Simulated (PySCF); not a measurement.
# CH6NSi− (SMILES C[N-][SiH3]): MP2/ma-def2-TZVP (max memory mb 1860)

What is the vertical singlet–triplet gap of CH6NSi− at MP2/ma-def2-TZVP (max memory mb 1860)? Input form: a Python script.

Program for the calculation: PySCF 2.14.0.

**1. The molecule**

The species is CH6NSi− (9 atoms), meant as a singlet with charge -1. SMILES: `C[N-][SiH3]`. The shape is that of a GFN2-xTB optimisation.

Bond lengths: C1–N2 1.417 Å, N2–Si3 1.647 Å, C1–H4 1.113 Å, C1–H5 1.106 Å, C1–H6 1.113 Å, Si3–H7 1.522 Å, Si3–H8 1.521 Å, Si3–H9 1.489 Å. Some angles: C1–N2–Si3 123.9°, N2–C1–H4 114.6°, N2–C1–H5 109.5°, N2–C1–H6 114.6°, N2–Si3–H7 120.3°, N2–Si3–H8 120.5°, N2–Si3–H9 107.2°, H4–C1–H5 106.2°, H4–C1–H6 105.2°, H5–C1–H6 106.2°.

**2. The energy at MP2/ma-def2-TZVP (max memory mb 1860)**

Input file input.xyz:

```xyz
9
CH6NSi
C     -0.712670     0.919970    -0.811790
N     -0.509930     0.391650     0.487660
Si     0.578670    -0.793220     0.839100
H      0.184970     1.402450    -1.260460
H     -1.495620     1.699930    -0.774320
H     -1.052450     0.176080    -1.567380
H      2.062060    -0.577760     0.574520
H      0.451190    -2.171650     0.208950
H      0.493780    -1.047460     2.303720
```

Input file job.py:

```python
# C[N-][SiH3]
from pyscf import gto, mp

mol = gto.Mole()
mol.atom = 'input.xyz'
mol.charge = -1
mol.basis = 'ma-def2-tzvp'
mol.verbose = 4
mol.max_memory = 1860
mol.build()

mf = mol.RHF()
mf.conv_tol = 1e-10
mf.kernel()
if not mf.converged:
    mf = mf.newton().run(mf.mo_coeff, mf.mo_occ)

pt = mp.MP2(mf, frozen=7).run()
energy = pt.e_tot
print('E = %.10f Eh' % energy)
```

The run is started by

```console
OMP_NUM_THREADS=1 python job.py
```

Log:

```text
PySCF version 2.14.0

[INPUT] num. atoms = 9
[INPUT] num. electrons = 34
[INPUT] charge = -1
[INPUT] spin (= nelec alpha-beta = 2S) = 0
[INPUT] symmetry False subgroup None
[INPUT] Mole.unit = angstrom
[INPUT] Symbol           X                Y                Z      unit          X                Y                Z       unit  Magmom
[INPUT]  1 C     -0.712670000000   0.919970000000  -0.811790000000 AA   -1.346751117194   1.738491342816  -1.534060770661 Bohr   0.0
[INPUT]  2 N     -0.509930000000   0.391650000000   0.487660000000 AA   -0.963628042699   0.740111236686   0.921543841905 Bohr   0.0
[INPUT]  3 Si     0.578670000000  -0.793220000000   0.839100000000 AA    1.093527816502  -1.498968556527   1.585669191123 Bohr   0.0
[INPUT]  4 H      0.184970000000   1.402450000000  -1.260460000000 AA    0.349542641261   2.650246403396  -2.381924190969 Bohr   0.0
[INPUT]  5 H     -1.495620000000   1.699930000000  -0.774320000000 AA   -2.826312186422   3.212402130932  -1.463252732773 Bohr   0.0
[INPUT]  6 H     -1.052450000000   0.176080000000  -1.567380000000 AA   -1.988842259798   0.332742976013  -2.961918933121 Bohr   0.0
[INPUT]  7 H      2.062060000000  -0.577760000000   0.574520000000 AA    3.896728652421  -1.091808165729   1.085685453085 Bohr   0.0
[INPUT]  8 H      0.451190000000  -2.171650000000   0.208950000000 AA    0.852625530143  -4.103823738412   0.394858273728 Bohr   0.0
[INPUT]  9 H      0.493780000000  -1.047460000000   2.303720000000 AA    0.933108965788  -1.979412526437   4.353399867683 Bohr   0.0

nuclear repulsion = 108.601580065052
number of shells = 65
number of NR pGTOs = 215
number of NR cGTOs = 147
basis = ma-def2-tzvp
ecp = {}

******** <class 'pyscf.scf.hf.RHF'> ********
method = RHF
initial guess = minao
damping factor = 0
level_shift factor = 0
DIIS = <class 'pyscf.scf.diis.CDIIS'>
diis_start_cycle = 1
diis_space = 8
diis_damp = 0
SCF conv_tol = 1e-10
SCF conv_tol_grad = None
SCF max_cycles = 50
direct_scf = True
direct_scf_tol = 1e-13
Set gradient conv threshold to 1e-05
Initial guess from minao.
init E= -384.697190703138
  HOMO = -0.224257012533968  LUMO = 0.0368685766193778  gap/eV = 7.10559
cycle= 1 E= -384.673119776317  delta_E= 0.0241  |g|= 0.529  |ddm|= 2.03
  HOMO = 0.000383284244548823  LUMO = 0.153548357494229  gap/eV = 4.16783
cycle= 2 E= -384.718875402587  delta_E= -0.0458  |g|= 0.388  |ddm|= 0.87
  HOMO = -0.106589555283792  LUMO = 0.156614682297834  gap/eV = 7.16215
cycle= 3 E= -384.753080474944  delta_E= -0.0342  |g|= 0.0549  |ddm|= 0.365
  HOMO = -0.106476951205318  LUMO = 0.157271666367763  gap/eV = 7.17697
cycle= 4 E= -384.754303032863  delta_E= -0.00122  |g|= 0.0119  |ddm|= 0.0905
  HOMO = -0.105789935165765  LUMO = 0.157237902985943  gap/eV = 7.15735
cycle= 5 E= -384.754371806195  delta_E= -6.88e-05  |g|= 0.00416  |ddm|= 0.021
  HOMO = -0.104796803661299  LUMO = 0.157130550708002  gap/eV = 7.12741
cycle= 6 E= -384.754382828579  delta_E= -1.1e-05  |g|= 0.00129  |ddm|= 0.00712
  HOMO = -0.104778643270937  LUMO = 0.15711056567457  gap/eV = 7.12637
cycle= 7 E= -384.754384861034  delta_E= -2.03e-06  |g|= 0.000422  |ddm|= 0.00388
  HOMO = -0.104738981510628  LUMO = 0.15710343052279  gap/eV = 7.12509
cycle= 8 E= -384.754385082368  delta_E= -2.21e-07  |g|= 9.26e-05  |ddm|= 0.00174
  HOMO = -0.10473224925082  LUMO = 0.157100725520981  gap/eV = 7.12484
cycle= 9 E= -384.754385092109  delta_E= -9.74e-09  |g|= 2.65e-05  |ddm|= 0.000451
  HOMO = -0.104724272824496  LUMO = 0.157100753954819  gap/eV = 7.12462
cycle= 10 E= -384.754385092863  delta_E= -7.54e-10  |g|= 8.45e-06  |ddm|= 0.000125
  HOMO = -0.10472316565676  LUMO = 0.157100787670337  gap/eV = 7.12459
cycle= 11 E= -384.754385092935  delta_E= -7.14e-11  |g|= 2.43e-06  |ddm|= 3.01e-05
  HOMO = -0.104722595668584  LUMO = 0.157100822496668  gap/eV = 7.12458
Extra cycle  E= -384.754385092941  delta_E= -6.08e-12  |g|= 1.25e-06  |ddm|= 7.46e-06
converged SCF energy = -384.754385092941

******** <class 'pyscf.mp.mp2.RMP2'> ********
nocc = 10, nmo = 140
frozen orbitals 7
E(RMP2) = -385.276547994004  E_corr = -0.522162901063129
E(SCS-RMP2) = -385.281613902119  E_corr = -0.527228809178513
E_corr(same-spin) = -0.114653852419895
E_corr(oppo-spin) = -0.407509048643235
E = -385.2765479940 Eh
```

Run time: 9 s. Hardware: 1 thread of Arm Neoverse V1, shared host; peak memory 0.68 GiB.

**3. The triplet at the same level**

Input file job.py:

```python
from pyscf import gto, mp

mol = gto.M(
    atom='''
C   -0.712670   0.919970  -0.811790
N   -0.509930   0.391650   0.487660
Si   0.578670  -0.793220   0.839100
H    0.184970   1.402450  -1.260460
H   -1.495620   1.699930  -0.774320
H   -1.052450   0.176080  -1.567380
H    2.062060  -0.577760   0.574520
H    0.451190  -2.171650   0.208950
H    0.493780  -1.047460   2.303720
''',
    basis='ma-def2-tzvp',
    max_memory=1860,
    verbose=3,
    spin=2,
    charge=-1,
)

mf = mol.UHF()
mf.conv_tol = 1e-10
mf.kernel()
if not mf.converged:
    mf = mf.newton().run(mf.mo_coeff, mf.mo_occ)

pt = mp.MP2(mf, frozen=7).run()
etot = pt.e_tot
print('E = %.10f Eh' % etot)
```

The run is started by

```console
OMP_NUM_THREADS=1 python job.py
```

Log:

```text
WARN: HOMO 0.0368685766193778 >= LUMO -0.224257012533968

converged SCF energy = -384.694889791953  <S^2> = 2.0117949  2S+1 = 3.007853
E(UMP2) = -385.16142218464  E_corr = -0.466532392687343
E(SCS-UMP2) = -385.168844712982  E_corr = -0.473954921029307
E = -385.1614221846 Eh
```

Wall time 38 s (1 thread of Arm Neoverse V1, shared host); peak memory 1 GiB.

**4. Outcome**

At MP2/ma-def2-TZVP (max memory mb 1860), 7 core orbitals frozen:

| quantity | value |
| --- | --- |
| singlet: total energy | -385.27655 Eh |
| singlet: HOMO energy (Hartree–Fock orbitals) | -2.85 eV |
| singlet: LUMO energy (Hartree–Fock orbitals) | 4.27 eV |
| singlet: HOMO–LUMO gap (to an unbound level, set by the basis) | 7.12 eV |
| singlet: correlation energy (7 core orbitals frozen) | -522.2 mEh |
| triplet: total energy | -385.16142 Eh |
| triplet: HOMO energy (Hartree–Fock orbitals) (highest over α and β) | 1.13 eV |
| triplet: LUMO energy (Hartree–Fock orbitals) (lowest over α and β) | 3.56 eV |
| triplet: correlation energy (7 core orbitals frozen) | -466.5 mEh |
| triplet: ⟨S²⟩ of the reference determinant | 2.012 |
| vertical energy of the triplet above the singlet | 3.133 eV |

At this shape the triplet lies 3.13 eV (302 kJ/mol) above the singlet. Mulliken charges (singlet) of the mean-field density run from -0.77 on N2 to +0.40 on Si3. Mulliken charges (triplet) of the mean-field density run from -1.81 on C1 to +1.10 on N2; they depend strongly on the basis. The HOMO (triplet) lies at positive energy, 1.13 eV: the electron is unbound at this level or held by a compact basis; values depend on the basis.
